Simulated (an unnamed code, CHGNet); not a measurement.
**1T (CdI2-type) VSe2 (undistorted form, which takes a superstructure on cooling): properties by level of theory**

```csv
level (code),lattice constant a (Å),c axis length (Å)
CHGNet 0.3.0,3.365,6.352
PBE-D3(BJ) (unnamed code),3.288,5.994
PBE-D4 (unnamed code),3.299,6.079
```

The unnamed code's density-functional and Hartree–Fock values are scalar-relativistic unless marked +SOC, with PAW data made under PBE. Both PBE rows were run without spin polarisation, so a magnetic state, which could change the lattice constants, wasn't tried. CHGNet's row comes with a predicted moment of about 1 μB on V.

The unnamed code is a program for electronic structure.
